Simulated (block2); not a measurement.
# [HO2]− (hydroperoxide(1-)) at DMRG/STO-6G

Aim: the vertical ionisation energy of [HO2]− (hydroperoxide(1-)) at DMRG/STO-6G, from 2 runs. Input form: a Python script.

The calculation is run with block2 0.5.4.

5 further runs of the same task are left out: 1 that didn't finish, 4 set aside as unsound or not needed.

## 1. The molecule

The species is [HO2]− (3 atoms), meant as a singlet with charge -1. As SMILES, `[O-]O`. The shape is that of a GFN2-xTB optimisation.

Bond lengths: O1–O2 1.458 Å, O2–H3 0.963 Å. Angles: O1–O2–H3 100.3°.

## 2. The energy at DMRG/STO-6G

Input file run_dmrg.py:

```python
import numpy as np
from pyscf import cc, dft, gto, mcscf, mp, scf
from pyblock2._pyscf.ao2mo import integrals as itg
from pyblock2.driver.core import DMRGDriver, SymmetryTypes

geom = """
O     -0.355040     1.013280    -0.080710
O     -0.244450    -0.436620    -0.180910
H      0.599490    -0.576670     0.261620
"""
mol = gto.M(
    atom=geom,
    basis="sto-6g",
    charge=-1,
    verbose=3,
)
print("nao = %d" % (mol.nao))
mf = scf.RHF(mol)
mf.conv_tol = 1e-10
mf.max_cycle = 200
mf.kernel()
if not mf.converged:
    mf = mf.newton().run(mf.mo_coeff, mf.mo_occ)
print(f"SCF energy = {mf.e_tot:.10f}")
ref = mf
pt = mp.MP2(ref, frozen=2).run()
mycc = cc.CCSD(ref, frozen=2)
mycc.max_cycle = 150
mycc.kernel()
print("E(MP2) = %.10f" % (pt.e_tot))
if mycc.converged:
    print("E(CCSD) = %.10f" % (mycc.e_tot))
    print("E(CCSD(T)) = %.10f" % (mycc.e_tot + mycc.ccsd_t()))
    print(f"T1 = {mycc.get_t1_diagnostic():.4f}")
ks = dft.RKS(mol, xc="r2scan").set(conv_tol=1e-9, verbose=3).run()
if ks.converged:
    print("E(r2SCAN) = %.8f" % (ks.e_tot))
ks = dft.RKS(mol, xc="pbe0").set(conv_tol=1e-9, verbose=3).run()
if ks.converged:
    print("E(PBE0) = %.8f" % (ks.e_tot))
ks = dft.RKS(mol, xc="hse06").set(conv_tol=1e-9, verbose=3).run()
if ks.converged:
    print("E(HSE06) = %.8f" % (ks.e_tot))
ks = dft.RKS(mol, xc="blyp").set(conv_tol=1e-9, verbose=3).run()
if ks.converged:
    print(f"E(BLYP) = {ks.e_tot:.8f}")
ks = dft.RKS(mol, xc="camb3lyp").set(conv_tol=1e-9, verbose=3).run()
if ks.converged:
    print(f"E(CAM-B3LYP) = {ks.e_tot:.8f}")
occ_no, mo = mcscf.addons.make_natural_orbitals(mp.MP2(mf, frozen=2).run())
mf.mo_coeff = mo
ncas, n_elec, spin, ecore, h1e, g2e, orb_sym = itg.get_rhf_integrals(mf, ncore=2, ncas=9, pg_symm=False, g2e_symm=1)
drv = DMRGDriver(scratch="./tmp", symm_type=SymmetryTypes.SU2, stack_mem=1500 << 20, n_threads=1)
idx = drv.orbital_reordering(h1e, g2e, method="gaopt")
print("orbital order:", idx.tolist())
h1e = h1e[np.ix_(idx, idx)]
g2e = g2e[np.ix_(idx, idx, idx, idx)]
orb_sym = np.array(orb_sym)[idx]
drv.initialize_system(n_sites=ncas, n_elec=n_elec, spin=spin, orb_sym=orb_sym)
mpo = drv.get_qc_mpo(h1e=h1e, g2e=g2e, ecore=ecore, iprint=1)
occs = np.array([1.9] * 7 + [0.1] * 2)[idx]
mps = drv.get_random_mps(tag="GS", bond_dim=50, nroots=1, occs=occs)
bond_dims = [50] * 3 + [75] * 4 + [100] * 4
noises = [0.0001] * 3 + [0.0001] * 4 + [1e-05] * 4 + [0]
thrds = [1e-09] * 11
e = drv.dmrg(mpo, mps, n_sweeps=17, tol=1e-07, bond_dims=bond_dims, noises=noises, thrds=thrds, iprint=1)
ms, dws, es = drv.get_dmrg_results()
print("discarded weight = %.3e" % (dws[-1]))
print(f"total energy = {e:.10f}")
dm1 = drv.get_1pdm(mps)
print("natural occupations =", np.round(np.linalg.eigvalsh(dm1)[::-1], 5).tolist())
c_act = mf.mo_coeff[:, 2:11][:, idx]
dm_ao = c_act @ dm1 @ c_act.T + 2 * mf.mo_coeff[:, :2] @ mf.mo_coeff[:, :2].T
print("dipole moment (debye) =", np.round(scf.hf.dip_moment(mol, dm_ao, verbose=0), 4).tolist())
print(f"max block entropy = {max(drv.get_bipartite_entanglement(mps)):.4f}")
ci = mcscf.CASCI(mf, 9, (7, 7))
ci.fix_spin_(ss=0)
ci.fcisolver.conv_tol = 1e-10
ci.fcisolver.max_cycle = 200
ci.kernel()
print(f"E(FCI) = {ci.e_tot:.10f}")
```

Started as:

```sh
python run_dmrg.py
```

The log of the run:

```text
nao = 11
converged SCF energy = -149.363397047247
SCF energy = -149.3633970472
E(RMP2) = -149.413633007766  E_corr = -0.0502359605192264
E(SCS-RMP2) = -149.421137060166  E_corr = -0.0577400129186752
E(CCSD) = -149.4326607602754  E_corr = -0.06926371302835829
E(MP2) = -149.4136330078
E(CCSD) = -149.4326607603
CCSD(T) correction = -0.000398598773084081
E(CCSD(T)) = -149.4330593590
T1 = 0.0080
converged SCF energy = -149.994741405786
E(r2SCAN) = -149.99474141
converged SCF energy = -149.903355504689
E(PBE0) = -149.90335550
converged SCF energy = -149.913223600878
E(HSE06) = -149.91322360
converged SCF energy = -149.988158313242
E(BLYP) = -149.98815831
converged SCF energy = -149.981510715213
E(CAM-B3LYP) = -149.98151072
E(RMP2) = -149.413633007766  E_corr = -0.0502359605192264
E(SCS-RMP2) = -149.421137060166  E_corr = -0.0577400129186752
orbital order: [2, 0, 4, 1, 3, 7, 6, 5, 8]
integral symmetrize error =  0.0
integral cutoff error =  0.0
mpo terms =       4097

Build MPO | Nsites =     9 | Nterms =       4097 | Algorithm = FastBIP | Cutoff = 1.00e-20
 Site =     0 /     9 .. Mmpo =    14 DW = 0.00e+00 NNZ =       14 SPT = 0.0000 Tmvc = 0.000 T = 0.001
 Site =     1 /     9 .. Mmpo =    40 DW = 0.00e+00 NNZ =      161 SPT = 0.7125 Tmvc = 0.000 T = 0.001
 Site =     2 /     9 .. Mmpo =    62 DW = 0.00e+00 NNZ =      306 SPT = 0.8766 Tmvc = 0.000 T = 0.001
 Site =     3 /     9 .. Mmpo =    92 DW = 0.00e+00 NNZ =      495 SPT = 0.9132 Tmvc = 0.000 T = 0.002
 Site =     4 /     9 .. Mmpo =    92 DW = 0.00e+00 NNZ =     1940 SPT = 0.7708 Tmvc = 0.000 T = 0.003
 Site =     5 /     9 .. Mmpo =    62 DW = 0.00e+00 NNZ =      497 SPT = 0.9129 Tmvc = 0.000 T = 0.001
 Site =     6 /     9 .. Mmpo =    40 DW = 0.00e+00 NNZ =      308 SPT = 0.8758 Tmvc = 0.000 T = 0.001
 Site =     7 /     9 .. Mmpo =    14 DW = 0.00e+00 NNZ =      161 SPT = 0.7125 Tmvc = 0.000 T = 0.000
 Site =     8 /     9 .. Mmpo =     1 DW = 0.00e+00 NNZ =       14 SPT = 0.0000 Tmvc = 0.000 T = 0.000
Ttotal =      0.010 Tmvc-total = 0.002 MPO bond dimension =    92 MaxDW = 0.00e+00
NNZ =         3896 SIZE =        25980 SPT = 0.8500

Rank =     0 Ttotal =      0.011 MPO method = FastBipartite bond dimension =      92 NNZ =         3896 SIZE =        25980 SPT = 0.8500

Sweep =    0 | Direction =  forward | Bond dimension =   50 | Noise =  1.00e-04 | Dav threshold =  1.00e-09
Time elapsed =      0.049 | E =    -149.4243230622 | DW = 3.24562e-20

Sweep =    1 | Direction = backward | Bond dimension =   50 | Noise =  1.00e-04 | Dav threshold =  1.00e-09
Time elapsed =      0.136 | E =    -149.4329905848 | DE = -8.67e-03 | DW = 2.95227e-17

Sweep =    2 | Direction =  forward | Bond dimension =   50 | Noise =  1.00e-04 | Dav threshold =  1.00e-09
Time elapsed =      0.252 | E =    -149.4332275089 | DE = -2.37e-04 | DW = 2.16755e-10

Sweep =    3 | Direction = backward | Bond dimension =   75 | Noise =  1.00e-04 | Dav threshold =  1.00e-09
Time elapsed =      0.372 | E =    -149.4332360288 | DE = -8.52e-06 | DW = 2.56497e-19

Sweep =    4 | Direction =  forward | Bond dimension =   75 | Noise =  1.00e-04 | Dav threshold =  1.00e-09
Time elapsed =      0.506 | E =    -149.4332360298 | DE = -9.65e-10 | DW = 5.19989e-20

Sweep =    5 | Direction = backward | Bond dimension =   75 | Noise =  1.00e-04 | Dav threshold =  1.00e-09
Time elapsed =      0.631 | E =    -149.4332360298 | DE = 3.55e-14 | DW = 5.28757e-20

Sweep =    6 | Direction =  forward | Bond dimension =   75 | Noise =  1.00e-04 | Dav threshold =  1.00e-09
Time elapsed =      0.763 | E =    -149.4332360298 | DE = 7.11e-15 | DW = 4.23526e-20

Sweep =    7 | Direction = backward | Bond dimension =  100 | Noise =  1.00e-05 | Dav threshold =  1.00e-09
Time elapsed =      0.889 | E =    -149.4332360298 | DE = -1.42e-14 | DW = 3.42389e-20

Sweep =    8 | Direction =  forward | Bond dimension =  100 | Noise =  1.00e-05 | Dav threshold =  1.00e-09
Time elapsed =      1.022 | E =    -149.4332360298 | DE = 0.00e+00 | DW = 4.97611e-20

Sweep =    9 | Direction = backward | Bond dimension =  100 | Noise =  1.00e-05 | Dav threshold =  1.00e-09
Time elapsed =      1.149 | E =    -149.4332360298 | DE = -1.42e-14 | DW = 2.77217e-20

Sweep =   10 | Direction =  forward | Bond dimension =  100 | Noise =  1.00e-05 | Dav threshold =  1.00e-09
Time elapsed =      1.282 | E =    -149.4332360298 | DE = -7.11e-15 | DW = 3.12844e-20

Sweep =   11 | Direction = backward | Bond dimension =  100 | Noise =  0.00e+00 | Dav threshold =  1.00e-08
Time elapsed =      1.376 | E =    -149.4332360298 | DE = 0.00e+00 | DW = 1.97526e-20

discarded weight = 1.975e-20
total energy = -149.4332360298
natural occupations = [1.99892, 1.99854, 1.99723, 1.99591, 1.99564, 1.97101, 1.9552, 0.05432, 0.03324]
dipole moment (debye) = [2.0656, -2.5001, 0.8447]
max block entropy = 0.1532
CASCI E = -149.433236030180  E(CI) = -49.3366807717629  S^2 = 0.0000000
E(FCI) = -149.4332360302
```

Run time: 7.2 s. Hardware: 1 thread of Arm Neoverse V2, shared host; peak memory 0.25 GiB.

[end of part 1 of 2]
